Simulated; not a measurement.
# HSiB, singlet: the ladder up to full CI

Geometry: a point of a stretch scan, not a stationary point.

```yaml
atoms:
  - { symbol: Si, position_ang: [0.0000, 0.0000, 1.0050] }
  - { symbol: B, position_ang: [0.0000, 0.0000, -3.5260] }
  - { symbol: H, position_ang: [0.0000, 0.0000, 2.5209] }
```

Basis 6-31G. Only valence electrons are correlated (noble-gas cores frozen), which leaves 8 electrons in 18 orbitals. Prefix R: restricted or restricted open-shell reference; prefix U: unrestricted. Active spaces: pair = (2e, 2o) about the gap; valence = (8e, 9o) chosen from the atoms' valence shells.

Full CI is exact within this basis and frozen core; it isn't the basis-set limit. The frozen core follows each run's orbitals, which can shift R against U totals by a few meV.

Unrestricted rows (U) aren't spin-pure: their determinants' ⟨S²⟩ exceeds S(S+1) by up to 1.00, so they mix in states of higher spin. The determinant fills πx and πy unequally, so it is a mixture of Σ and Δ, which weighs on every level built on one determinant.

* UHF ⟨S²⟩: 1.004
* T1 diagnostic (RCCSD): 0.0833
* largest doubles amplitude (RCCSD): 0.953

```json
{"level": "RHF†", "E − E(full CI) (mEh)": "218.12", "wall time": "–"}
{"level": "UHF", "E − E(full CI) (mEh)": "87.70", "wall time": "–"}
{"level": "RMP2†", "E − E(full CI) (mEh)": "74.76", "wall time": "–"}
{"level": "UMP2", "E − E(full CI) (mEh)": "34.94", "wall time": "–"}
{"level": "CISD†", "E − E(full CI) (mEh)": "45.11", "wall time": "0.51 s"}
{"level": "RCCSD*†", "E − E(full CI) (mEh)": "7.30", "wall time": "–"}
{"level": "UCCSD", "E − E(full CI) (mEh)": "1.09", "wall time": "–"}
{"level": "RCCSD(T)*†", "E − E(full CI) (mEh)": "-5.81", "wall time": "1.5 s"}
{"level": "UCCSD(T)", "E − E(full CI) (mEh)": "0.40", "wall time": "2.9 s"}
{"level": "BCCD(T)*†", "E − E(full CI) (mEh)": "-2.48", "wall time": "1.6 s"}
{"level": "RCCSDT*†", "E − E(full CI) (mEh)": "0.36", "wall time": "–"}
{"level": "UCCSDT", "E − E(full CI) (mEh)": "0.08", "wall time": "–"}
{"level": "CISDTQ†", "E − E(full CI) (mEh)": "3.07", "wall time": "2.6 s"}
{"level": "RCCSDT(Q)*†", "E − E(full CI) (mEh)": "0.56", "wall time": "2.6 s"}
{"level": "UCCSDT(Q)", "E − E(full CI) (mEh)": "0.04", "wall time": "12 s"}
{"level": "RCCSDTQ*†", "E − E(full CI) (mEh)": "0.18", "wall time": "18 s"}
```

An asterisk marks runs whose energy the program itself flagged as in doubt. A dagger marks rows that describe another state than the reference (another or a broken symmetry, a higher spin or other natural occupations), so the difference isn't the method's error.

Run but not shown, since their state or frozen core can't be matched to the reference's or they repeat it: CASSCF (pair space), NEVPT2 (pair space), CASSCF (valence space), NEVPT2 (valence space), MRCISD (valence space), MRCISD+Q (valence space).

Times hold each run's SCF and search for its determinant on a shared host, so for small cases they say little of a method's own cost; they ran on 1 thread of Arm Neoverse V1.

The restricted determinant belongs to another symmetry than the lowest state (A2); the lowest full-CI state of the determinant's symmetry (A1) lies 0.004 eV higher, and methods that keep that symmetry describe that state.

The full-CI state has the irrep A2 of C2v, in the program's axes (one component, if the state is degenerate).

Natural occupations of full CI about the gap: 1.969 1.938 1.886 0.696 0.692 0.353 0.344 0.053 0.035 0.009; effectively unpaired electrons, Σ n²(2−n)², 2.39. No single determinant describes this state well, so single-reference rows can miss without a flag.
